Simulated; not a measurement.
The input, for the program:

```yaml
crystal:
  periodic: [false, false, false]
  atoms:
    - {symbol: B, position_ang: [0.000000, 0.000000, 0.467098]}
    - {symbol: O, position_ang: [0.000000, 0.000000, -2.106902]}
    - {symbol: H, position_ang: [0.000000, 0.000000, 1.639805]}
basis:
  gaussian: {orbitals: 6-31G}
magnetization: {spin_polarized: true, initial_magnetization: 0}
hamiltonian: {xc: {name: revPBE}}
```

```sh
$ dft run in.yaml --threads 1 --pin off --events-out ev --progress --plain --max-ram 2393MiB
```

Output:

```
233 factors; integrals over basis functions are off by at most 2.5e-4 eV
mean field evaluation 1: about -2703.4315 eV, gradient 6.2e1 eV
mean field evaluation 2: about -2254.6269 eV, gradient 1.3e2 eV
mean field evaluation 4: about -2728.2976 eV, gradient 9.4e0 eV
mean field evaluation 8: about -2728.2976 eV, gradient 9.4e0 eV
mean field evaluation 16: about -2729.0403 eV, gradient 7.0e-6 eV
mean field evaluation 32: about -2729.4870 eV, gradient 2.2e0 eV
mean field evaluation 64: about -2726.6747 eV, gradient 3.9e-1 eV
mean field evaluation 96: about -2726.7731 eV, gradient 1.1e0 eV
mean field evaluation 128: about -2729.3175 eV, gradient 3.5e0 eV
mean field evaluation 160: about -2728.2411 eV, gradient 4.1e-1 eV
mean field -2729.55902698 eV, -100.3094440800 hartree, gradient 3.5e-6 eV, S^2 1.268520; 12 other end points of the search recorded, 0 dependent functions left out
reference -2729.55905407 eV, -100.3094450753 hartree; 7, 7 occupied and 13, 13 virtual orbitals, 233 factors
Total energy: -2729.55905407 eV, -100.3094450753 hartree
```

Ran on 1 thread of Intel Xeon Platinum 8375C, shared host: 4 s wall, 0.18 GiB peak host memory.
